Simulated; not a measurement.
Match the barriers

Saddle point of C$_{2}$H$_{2}$ClF$_{3}$, singlet (C₂H₂ClF₃ (FCC(F)(F)Cl) → C₂HClF₂ (FC=C(F)Cl) + HF; bonds formed: F1–H8; bonds broken: F1–C2, C5–H8), PBE0-D4/def2-TZVP structure:

F1  (-1.763, -0.353, -0.027)
C2  (0.201, -0.616, -0.239)
F3  (0.137, -0.917, -1.492)
Cl4  (0.491, -1.888, 0.809)
C5  (0.332, 0.751, 0.125)
F6  (0.857, 0.988, 1.350)
H7  (0.720, 1.405, -0.652)
H8  (-0.973, 0.632, 0.125)
(Å)

Program: an electronic-structure code. Basis: def2-TZVPP, with def2-QZVPP for the basis limit. Cores are frozen in the correlated methods. Extrapolation: Hartree–Fock as exp(−7.88 √X), correlation as X^−2.97. Four methods, as single points on the PBE0-D4 structures, gave these electronic barriers from the start structure: 2.734, 3.025, 3.380, 4.144 eV.

(1) The methods were, in alphabetical order, BLYP-D4, HF, MP2, r2SCAN-D4. Which gave which? (A judgement: the text doesn't fix the answer.)

T1 diagnostic: at most 0.018.

## Answers

(1) The calculation gives: BLYP-D4 2.734; r2SCAN-D4 3.025; MP2 3.380; HF 4.144 eV. For comparison, CCSD(T) at an estimated basis limit (MP2 extrapolated from triple and quadruple zeta, plus CCSD(T) − MP2 in triple zeta) gives 3.391 eV.

For scale, one of the runs: CCSD(T)/def2-TZVPP, 225 basis functions, launched by `dft run in.yaml --threads 4 --pin off --events-out ev --progress --plain --max-ram 9574MiB`. Time: 100 s of wall clock on 4 CPU threads of a Oxide Virtual Turin-like; the host was shared. Peak host memory: 4.1 GiB.
